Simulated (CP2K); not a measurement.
# C2H3FO2 (SMILES OC(O)=CF) at RM1

What is the energy difference between two shapes of C2H3FO2 at RM1? 

The calculation is run with CP2K 2026.2.

5 further runs of the same task are left out: 2 that didn't finish, 3 set aside as unsound or not needed.

**1. The molecule**

The species is C2H3FO2 (8 atoms), meant as a singlet with charge 0. As SMILES, `OC(O)=CF`. The shape is that of a PBE0-D4/def2-TZVP optimisation. This is one conformer, not always the lowest.

Bond lengths: O1–C2 1.347 Å, C2–O3 1.339 Å, C2–C4 1.329 Å, C4–F5 1.359 Å, O1–H6 0.965 Å, O3–H7 0.963 Å, C4–H8 1.077 Å. Angles: O1–C2–O3 113.2°, O1–C2–C4 124.3°, O3–C2–C4 122.5°, C2–C4–F5 117.7°, C2–O1–H6 108.3°, C2–O3–H7 107.9°, C2–C4–H8 126.3°, F5–C4–H8 116.0°.

**2. The energy at RM1**

job.inp

```
&GLOBAL
   PROJECT_NAME job
   RUN_TYPE ENERGY
   PRINT_LEVEL MEDIUM
&END
&FORCE_EVAL
   METHOD QUICKSTEP
   &DFT
      &QS
         METHOD RM1
         EPS_DEFAULT 1.0E-10
         &SE
            &COULOMB
               CUTOFF [angstrom] 50
               RC_RANGE [angstrom] 0
            &END
            &EXCHANGE
               CUTOFF [angstrom] 50
               RC_RANGE [angstrom] 0
            &END
         &END
      &END
      &POISSON
         PERIODIC NONE
         POISSON_SOLVER ANALYTIC
      &END
      &SCF
         SCF_GUESS ATOMIC
         EPS_SCF 1.0E-07
         MAX_SCF 80
         &DIAGONALIZATION
            ALGORITHM STANDARD
         &END
         &MIXING
            METHOD DIRECT_P_MIXING
            ALPHA 0.4
         &END
      &END
      &PRINT
         &MOMENTS
            PERIODIC F
            REFERENCE COM
            MAX_MOMENT 1
         &END
         &MO ON
            ENERGIES T
            OCCUPATION_NUMBERS T
            NDIGITS 6
            &EACH
               QS_SCF 0
            &END
            ADD_LAST NUMERIC
         &END
         &HIRSHFELD OFF
         &END
      &END
   &END
   &SUBSYS
      &CELL
         ABC 19.6 19.3 18
         PERIODIC NONE
      &END
      &COORD
         O      0.569700     1.262100     0.088800
         C      0.234700    -0.039200     0.189300
         O      1.090500    -0.747600     0.937200
         C     -0.844600    -0.579400    -0.367000
         F     -1.690700     0.246600    -1.036600
         H     -0.066500     1.695200    -0.493000
         H      1.932200    -0.278900     0.949400
         H     -1.133200    -1.615800    -0.323900
      &END
      &TOPOLOGY
         &CENTER_COORDINATES
         &END
      &END
   &END
&END
```

Run with:

```
$ OMP_NUM_THREADS=1 cp2k.psmp job.inp > job.out
```

What it wrote:

```text
CP2K| version string:                                       CP2K version 2026.2
[...]
 GLOBAL| Method name                                                        CP2K
[...]
 GLOBAL| Run type                                                         ENERGY
[...]
                             - Atoms:                                          8
[...]
                             - Spherical basis functions:                     23
[...]
 Number of electrons:                                                         30
[...]
     1 P_Mix/Diag. 0.40E+00    0.0     0.68000514       -45.1882754761 -4.52E+01
[...]
    19 DIIS/Diag.  0.51E-07    0.0     0.00000010       -51.9335899176 -2.56E-13
  *** SCF run converged in    19 steps ***
  Core-core repulsion energy [eV]:                           2359.63562095304496
  Core Hamiltonian energy [eV]:                             -2355.22133169848257
  Two-electron integral energy [eV]:                        -2835.19827910197273
  Electronic energy [eV]:                                   -3772.82047124946894
  Total energy [eV]:                                        -1413.18485029642420
  Atomic reference energy [eV]:                              1407.87677445660552
  Heat of formation [kcal/mol]:                              -122.40714649777809
[...]
 SE_DIPOLE| Moment [Debye]         -1.20061495      -0.28011477       0.18116545
 SE_DIPOLE| Derivative [a.u.]       0.00000000       0.00000000       0.00000000
 ENERGY| Total FORCE_EVAL ( QS ) energy [hartree]            -51.933589917586353
[...]
```

Wall time 0.46 s (1 thread of Arm Neoverse N1, shared host); peak memory 0.14 GiB.

**3. The distorted shape**

qs.inp

```
&FORCE_EVAL
    METHOD QS
    &DFT
        CHARGE 0
        MULTIPLICITY 1
        # Quickstep
        &QS
            METHOD RM1
            EPS_DEFAULT 1.0E-10
            &SE
                &COULOMB
                    CUTOFF [angstrom] 50
                    RC_RANGE [angstrom] 0
                &END COULOMB
                &EXCHANGE
                    CUTOFF [angstrom] 50
                    RC_RANGE [angstrom] 0
                &END EXCHANGE
            &END SE
        &END QS
        # cluster boundary conditions
        &POISSON
            PERIODIC NONE
            POISSON_SOLVER ANALYTIC
        &END POISSON
        &SCF
            SCF_GUESS ATOMIC
            EPS_SCF 1.0E-07
            MAX_SCF 80
            &DIAGONALIZATION
                ALGORITHM STANDARD
            &END DIAGONALIZATION
            &MIXING
                METHOD DIRECT_P_MIXING
                ALPHA 0.4
            &END MIXING
        &END SCF
        # extra output
        &PRINT
            &MOMENTS
                PERIODIC F
                REFERENCE COM
                MAX_MOMENT 1
            &END MOMENTS
            &MO ON
                ENERGIES T
                OCCUPATION_NUMBERS T
                NDIGITS 6
                &EACH
                    QS_SCF 0
                &END EACH
                ADD_LAST NUMERIC
            &END MO
            &HIRSHFELD OFF
            &END HIRSHFELD
        &END PRINT
    &END DFT
    &SUBSYS
        &CELL
            ABC [angstrom] 19.5 19.2 18
            PERIODIC NONE
        &END CELL
        &COORD
            O      0.500772     1.330237    -0.065508
            C      0.117690    -0.021198     0.075148
            O      1.148924    -0.798042     0.967364
            C     -0.794927    -0.588381    -0.402143
            F     -1.596378     0.284243    -0.988013
            H      0.098454     1.580824    -0.433997
            H      1.880163    -0.418633     0.969337
            H     -1.113900    -1.593533    -0.351027
        &END COORD
        &TOPOLOGY
            &CENTER_COORDINATES
            &END CENTER_COORDINATES
        &END TOPOLOGY
    &END SUBSYS
&END FORCE_EVAL

&GLOBAL
    PROJECT_NAME qs
    RUN_TYPE ENERGY
    PRINT_LEVEL MEDIUM
&END GLOBAL
```

Run with:

```
$ OMP_NUM_THREADS=1 cp2k.psmp qs.inp > qs.out
```

What it wrote:

```text
CP2K| version string:                                       CP2K version 2026.2
[...]
 GLOBAL| Method name                                                        CP2K
[...]
 GLOBAL| Run type                                                         ENERGY
[...]
                             - Atoms:                                          8
[...]
                             - Spherical basis functions:                     23
[...]
 Number of electrons:                                                         30
[...]
     1 P_Mix/Diag. 0.40E+00    0.0     0.69888005       -44.6682598107 -4.47E+01
[...]
    22 DIIS/Diag.  0.50E-07    0.0     0.00000009       -51.6350812794 -7.11E-14
  *** SCF run converged in    22 steps ***
  Core-core repulsion energy [eV]:                           2396.76995344901707
  Core Hamiltonian energy [eV]:                             -2357.32011763928767
  Two-electron integral energy [eV]:                        -2889.02370593853948
  Electronic energy [eV]:                                   -3801.83197060855764
  Total energy [eV]:                                        -1405.06201715954057
  Atomic reference energy [eV]:                              1407.87677445660552
  Heat of formation [kcal/mol]:                                64.90985042694723
[...]
 SE_DIPOLE| Moment [Debye]         -0.14169076       0.24532110       0.71243090
 SE_DIPOLE| Derivative [a.u.]       0.00000000       0.00000000       0.00000000
 ENERGY| Total FORCE_EVAL ( QS ) energy [hartree]            -51.635081279447895
[...]
```

Wall time 0.47 s (1 thread of Arm Neoverse N1, shared host); peak memory 0.14 GiB.

**4. Results**

At RM1:

```
                              quantity            value
             first shape: total energy     -51.93359 Eh
            first shape: dipole moment           1.25 D
              first shape: HOMO energy         -9.40 eV
        first shape: heat of formation  -122.4 kcal/mol
         distorted shape: total energy     -51.63508 Eh
        distorted shape: dipole moment           0.77 D
          distorted shape: HOMO energy        -10.76 eV
    distorted shape: heat of formation    64.9 kcal/mol
energy change with the atoms displaced         8.123 eV
```

In words: With the atoms displaced the energy rises by 8.12 eV (784 kJ/mol). The first shape isn't relaxed at this level, so the change isn't measured from a minimum.
